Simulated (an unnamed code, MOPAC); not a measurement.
Pair of molecules: H2O (SMILES O) (first 3 atoms) with CH4O (SMILES CO); geometry from B3LYP-D3(BJ)/def2-TZVP, rigid monomers moved along the line of their centres of mass till O1···H9 is 2.68 Å.
(charge 0, multiplicity 1):
```xyz
9

O      0.1449    -0.0084    -0.1527
H     -0.3232    -0.7063    -0.6240
H     -0.1457     0.8188    -0.5522
C      0.6414    -0.2874     4.2063
O     -0.5248    -0.0992     3.4280
H      1.1434    -1.2368     3.9822
H      0.3377    -0.3030     5.2534
H      1.3669     0.5248     4.0733
H     -0.2715    -0.0847     2.4925
```

Counterpoise-corrected where a basis set is named; no monomer relaxation.

Cores are frozen in the correlated methods. CBS: X⁻³ extrapolation of the correlation energy, Hartree–Fock from the larger set. The state reached by PM3 isn't checked.

Codes used: unnamed code (Gaussian basis) for Hartree–Fock, density functionals and correlated methods; MOPAC for PM3 (differences of heats of formation). Values without a source in brackets are computed.

Q: Give the interaction energy at the level PM3.

A: -6 kJ/mol

The unnamed code is a first-principles code.
